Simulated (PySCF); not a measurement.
# doublet [SO2F2]−: levels of theory compared

Wanted: a comparison of 6 runs (U-revPBE/6-311+G**, U-wB97X/6-311+G**, UB2PLYP/6-311+G**, UCAM-B3LYP/6-311+G**, UPBE0/6-311+G**, UTPSS/6-311+G**) of doublet [SO2F2]−. The job is set up through a Python script.

Program for the calculation: PySCF 2.14.0.

## Step 1: The system as given

[SO2F2]− has 5 atoms, charge -1, and is taken as a doublet. SMILES of the parent species: `O=S(=O)(F)F`. The shape is that of a PBE0-D4/def2-TZVP optimisation. That shape belongs to the parent species and isn't relaxed for this state.

Bond lengths: O1–S2 1.404 Å, S2–O3 1.404 Å, S2–F4 1.539 Å, S2–F5 1.539 Å. Angles: O1–S2–O3 124.9°, O1–S2–F4 108.1°, O1–S2–F5 108.1°, O3–S2–F4 108.1°, O3–S2–F5 108.1°, F4–S2–F5 95.6°.

## Step 2: A single-point energy at U-revPBE/6-311+G(d,p) (run 1)

The input, calc.py:

```python
from pyscf import gto, dft

system = gto.M(
    atom='''
O   -0.388200  -0.151100   1.421700
S    0.070900  -0.096900   0.095900
O    1.129600  -0.862200  -0.418700
F   -1.140900  -0.267600  -0.837400
F    0.328600   1.377800  -0.261400
''',
    max_memory=1860,
    basis='6-311+g**',
    spin=1,
    verbose=4,
    charge=-1,
)

mf = dft.UKS(system)
mf.xc = 'revpbe'
mf.conv_tol = 1e-10
mf.grids.level = 5
mf.kernel()
if not mf.converged:
    mf = mf.newton().run(mf.mo_coeff, mf.mo_occ)

e_final = mf.e_tot
print('E = %.10f Eh' % e_final)
```

Command:

```bash
$ OMP_NUM_THREADS=1 python calc.py
```

Standard output:

```text
PySCF version 2.14.0

[INPUT] num. atoms = 5
[INPUT] num. electrons = 51
[INPUT] charge = -1
[INPUT] spin (= nelec alpha-beta = 2S) = 1
[INPUT] symmetry False subgroup None
[INPUT] Mole.unit = angstrom
[INPUT] Symbol           X                Y                Z      unit          X                Y                Z       unit  Magmom
[INPUT]  1 O     -0.388200000000  -0.151100000000   1.421700000000 AA   -0.733591681556  -0.285537617422   2.686623631294 Bohr   0.0
[INPUT]  2 S      0.070900000000  -0.096900000000   0.095900000000 AA    0.133981582232  -0.183114461470   0.181224735346 Bohr   0.0
[INPUT]  3 O      1.129600000000  -0.862200000000  -0.418700000000 AA    2.134634630309  -1.629321864600  -0.791228328355 Bohr   0.0
[INPUT]  4 F     -1.140900000000  -0.267600000000  -0.837400000000 AA   -2.155988535516  -0.505690710934  -1.582456656711 Bohr   0.0
[INPUT]  5 F      0.328600000000   1.377800000000  -0.261400000000 AA    0.620964004532   2.603664654426  -0.493974408961 Bohr   0.0

[... 43 lines left out ...]
WARN: HOMO -0.0555484612653803 >= LUMO -0.0555484612653816
[... 62 lines left out ...]
converged SCF energy = -748.152047791545  <S^2> = 0.75021466  2S+1 = 2.0002146
E = -748.1520477915 Eh
```

Run time: 53 s. Hardware: 1 thread of Arm Neoverse V1, shared host; peak memory 0.67 GiB.

## Step 3: The energy at U-wB97X/6-311+G(d,p) (run 2)

The input, input.py:

```python
from pyscf import gto, dft

mol = gto.M(
    atom='''
O     -0.733592    -0.285538     2.686624
S      0.133982    -0.183114     0.181225
O      2.134635    -1.629322    -0.791228
F     -2.155989    -0.505691    -1.582457
F      0.620964     2.603665    -0.493974
''',
    charge=-1,
    max_memory=1860,
    basis='6-311+g**',
    unit='bohr',
    spin=1,
    verbose=4,
)

mf = dft.UKS(mol)
mf.xc = 'wb97x'
mf.conv_tol = 1e-10
mf.grids.level = 5
mf.kernel()
if not mf.converged:
    mf = mf.newton().run(mf.mo_coeff, mf.mo_occ)

e_final = mf.e_tot
print('E = %.10f Eh' % e_final)
```

Command:

```bash
$ OMP_NUM_THREADS=1 python input.py
```

Standard output:

```text
PySCF version 2.14.0

[INPUT] num. atoms = 5
[INPUT] num. electrons = 51
[INPUT] charge = -1
[INPUT] spin (= nelec alpha-beta = 2S) = 1
[INPUT] symmetry False subgroup None
[INPUT] Mole.unit = bohr
[INPUT] Symbol           X                Y                Z      unit          X                Y                Z       unit  Magmom
[INPUT]  1 O     -0.388200168513  -0.151100202452   1.421700195111 AA   -0.733592000000  -0.285538000000   2.686624000000 Bohr   0.0
[INPUT]  2 S      0.070900221073  -0.096899755800   0.095900140049 AA    0.133982000000  -0.183114000000   0.181225000000 Bohr   0.0
[INPUT]  3 O      1.129600195632  -0.862200071651  -0.418699826242 AA    2.134635000000  -1.629322000000  -0.791228000000 Bohr   0.0
[INPUT]  4 F     -1.140900245794  -0.267600152967  -0.837400181661 AA   -2.155989000000  -0.505691000000  -1.582457000000 Bohr   0.0
[INPUT]  5 F      0.328599997602   1.377800182870  -0.261399783587 AA    0.620964000000   2.603665000000  -0.493974000000 Bohr   0.0

[... 40 lines left out ...]
WARN: HOMO 0.00817239689355631 >= LUMO 0.00817239689355621
[... 78 lines left out ...]
converged SCF energy = -748.229224638306  <S^2> = 0.75162088  2S+1 = 2.0016202
E = -748.2292246383 Eh
```

It took 94 s on 1 thread of Arm Neoverse V1, shared host; peak memory 0.68 GiB.

Runs 3 to 5 aren't shown in full; the table further down has their settings and results.

## Step 4: A single-point energy at UTPSS/6-311+G(d,p) (run 6)

The input, run.py:

```python
from pyscf import gto, dft

system = gto.M(
    atom='''
O     -0.388200    -0.151100     1.421700
S      0.070900    -0.096900     0.095900
O      1.129600    -0.862200    -0.418700
F     -1.140900    -0.267600    -0.837400
F      0.328600     1.377800    -0.261400
''',
    spin=1,
    max_memory=1860,
    verbose=3,
    charge=-1,
    basis='6-311+g**',
)

mf = dft.UKS(system)
mf.xc = 'tpss'
mf.grids.level = 5
mf.conv_tol = 1e-10
mf.kernel()
if not mf.converged:
    mf = mf.newton().run(mf.mo_coeff, mf.mo_occ)

e_tot = mf.e_tot
print('E(%s) = %.9f' % ('TPSS', e_tot))
```

Command:

```bash
$ OMP_NUM_THREADS=1 python run.py
```

Standard output:

```text
WARN: HOMO -0.0553981095838043 >= LUMO -0.0553981095838099

converged SCF energy = -748.384126310031  <S^2> = 0.75027621  2S+1 = 2.0002762
E(TPSS) = -748.384126310
```

Wall time 2.1 min (1 thread of Arm Neoverse V1, shared host); peak memory 0.7 GiB.

## Step 5: The series

| run | level | frozen core orbitals | energy (Eh) | HOMO energy (eV) | LUMO energy (eV) | ⟨S²⟩ | wall time |
| --- | --- | --- | --- | --- | --- | --- | --- |
| 1 | U-revPBE/6-311+G** | – | -748.152048 | 2.73 | 3.05 | 0.750 | 53 s |
| 2 | U-wB97X/6-311+G** | – | -748.229225 | 1.17 | 5.72 | 0.752 | 94 s |
| 3 | UB2PLYP/6-311+G** | 9 | -747.942310 | 1.97 | 4.35 | 0.751 | 61 s |
| 4 | UCAM-B3LYP/6-311+G** | – | -748.252269 | 1.52 | 4.21 | 0.751 | 82 s |
| 5 | UPBE0/6-311+G** | – | -747.848256 | 2.25 | 3.76 | 0.751 | 58 s |
| 6 | UTPSS/6-311+G** | – | -748.384126 | 2.80 | 3.11 | 0.750 | 2.1 min |

## Step 6: Results

```
                                 quantity          value
                      run 6: total energy  -748.38413 Eh
run 6: HOMO energy (highest over α and β)        2.80 eV
 run 6: LUMO energy (lowest over α and β)        3.11 eV
                              run 6: ⟨S²⟩          0.750
```

**Reading.** Totals of different functionals can't be ranked against each other. In all runs the HOMO lies above zero, from self-interaction, a short basis or an electron that isn't bound. All runs together took 7.9 min, the longest 2.1 min.
